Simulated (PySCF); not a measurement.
The calculation used delta-SCF UKS SCAN, pcX-2 on the ionised atom, pcseg-1 elsewhere, spin-free X2C in PySCF. Geometries: PBE0-D3(BJ)/def2-SVP; isolated species, one conformer each. Values against the vacuum level.

Question: Rank by computed C 1s binding energy, lowest first.
A. Carbon in `c1cnccn1`
B. C3 in `[CH2:1]=[C:2]([CH3:3])[GaH2:4]`
C. C3 in `[N:1]#[C:2][CH2:3][CH2:4][C:5]#[N:6]`
D. C7 in `[CH3:1][O+:2]1[AlH2-:3][O+:4]([CH3:5])[AlH-:6]1[CH2:7][C:8]#[N:9]`
E. C2 in `[S:1]=[C:2]=[N:3][CH:4]1[CH2:5][CH2:6][CH2:7][CH2:8][CH2:9]1`
F. Carbon in `[CH3][GeH]([CH3])[CH3]`

Answer: F (289.96 eV), B (290.71 eV), D (290.97 eV), A (291.76 eV), E (292.79 eV), C (293.29 eV).

The highest is bonded to 2 C and 2 H, the lowest to 3 H and Ge; the range is 3.33 eV.

Question: Rank by computed N 1s binding energy, lowest first.
A. Nitrogen in `N#CCCC#N`
B. Nitrogen in `S=C=NC1CCCCC1`
C. Nitrogen in `C[O+]1[AlH2-][O+](C)[AlH-]1[CH2]C#N`

Answer: C (404.35 eV), B (405.21 eV), A (405.77 eV).

The highest is bonded to C (triple bond), the lowest to C (triple bond); the range is 1.42 eV.

Time and hardware: 6 timed runs behind this (inputs of 10 to 20 atoms) took 8.1 s to 9.8 min of wall time each (median 30 s), on one thread of Intel Xeon at 2.5 GHz (where recorded). Some hosts were shared with other jobs.
